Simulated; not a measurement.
Input for the program: FCI/6-31G on SO, 2S+1 = 3, a point of a bond scan (R = 1.788 Å).

Input:
```yaml
crystal:
  periodic: [false, false, false]
  atoms:
    - {symbol: S, position_ang: [-0.00000000, -0.00000000, -0.49664829]}
    - {symbol: O, position_ang: [0.00000000, 0.00000000, 1.29128557]}
basis:
  gaussian:
    orbitals: 6-31G
magnetization: {spin_polarized: false, initial_magnetization: 2}
correlation: {method: fci, electrons: outside_noble_gas}
```

### Question
What total energy does the run end on?

### Answer
-472.4336 hartree.

### Question
How many basis functions does it have, and what does it roughly cost on one machine?

### Answer
22 functions; about 2.8 core-minutes (a rough figure).
